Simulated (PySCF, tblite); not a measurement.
# fluoroform and dimethyl ether

A gas-phase complex of fluoroform and dimethyl ether; neutral, singlet. The structure comes from a short search (6 tight-binding starts) and was relaxed by PBE0-D3(BJ)/def2-SVPD; another way of binding may lie lower. No frequency run checks that it is a minimum.

Parts: 1 = fluoroform (FC(F)F), atoms 1–5; 2 = dimethyl ether (COC), atoms 6–14.

```xyz
14

F     1.100   -0.443    0.670
C     0.382   -0.060   -0.392
F    -0.793   -0.692   -0.346
F     0.155    1.251   -0.289
H     0.919   -0.300   -1.321
C     2.338   -1.282   -4.055
O     2.303   -1.212   -2.657
C     3.137   -2.150   -2.036
H     2.005   -2.272   -4.416
H     1.663   -0.512   -4.448
H     3.357   -1.095   -4.440
H     3.044   -2.018   -0.951
H     2.845   -3.183   -2.298
H     4.193   -2.000   -2.326
```
Atoms count from 1 in this order.

Contacts between parts, classed by geometry: H5···O7 2.129 Å (C–H hydrogen bond, 160°).

Interaction energies are complex less parts, with the parts frozen as they stand in it; counterpoise-corrected, in kcal/mol (PySCF).

Give the interaction energy at each level run.


```csv
level,interaction,superposition error removed
wB97M-D3(BJ)/def2-SVPD,-3.99,-1.12
PBE0-D3(BJ)/def2-SVPD,-4.17,-1.11
```

What holds them together? Decompose the wB97M-D3(BJ)/def2-SVPD energy: frozen parts, their antisymmetrised product, then relaxation.

electrostatic -5.9, Pauli repulsion +5.0, orbital relaxation -3.1, dispersion correction -1.2 kcal/mol, which sum to the value before the counterpoise correction; the Pauli term holds the exchange-correlation of the frozen density too. Of the attraction, 58 % is electrostatic, 30 % is orbital relaxation, 11 % is dispersion correction, though superposition error inflates the orbital part.

The orbital term holds the superposition error of 1.1 kcal/mol.

The parts were also relaxed and run alone, at the levels used for the complex: shieldings by PBE0/pcSseg-1; core levels by delta-SCF with SCAN, pcX-2 on the ionised atom and pcseg-1 elsewhere, spin-free X2C.

Values alone: C2–H5 bond (Å): 1.100; shielding of H5 (ppm): 25.13; shielding of O7 (ppm): 333.9; shielding of C2 (ppm): 61.6; F1 1s core level (eV): 694.54; C2 1s core level (eV): 299.04; O7 1s core level (eV): 538.55.

What does binding change?


```json
{"property": "C2–H5 bond (Å)", "alone": "1.100", "in the complex": "1.099", "change": "-0.001"}
{"property": "shielding of H5 (ppm)", "alone": "25.13", "in the complex": "24.32", "change": "-0.81"}
{"property": "shielding of O7 (ppm)", "alone": "333.9", "in the complex": "335.5", "change": "+1.6"}
{"property": "shielding of C2 (ppm)", "alone": "61.6", "in the complex": "60.3", "change": "-1.3"}
{"property": "F1 1s core level (eV)", "alone": "694.54", "in the complex": "693.93", "change": "-0.61"}
{"property": "C2 1s core level (eV)", "alone": "299.04", "in the complex": "298.18", "change": "-0.86"}
{"property": "O7 1s core level (eV)", "alone": "538.55", "in the complex": "538.97", "change": "+0.43"}
```

The 4 runs behind this took 5.2 min in all, one thread each of Arm Neoverse N1 on a shared host, launched as `OMP_NUM_THREADS=1 python cluster_run.py task.json out`.
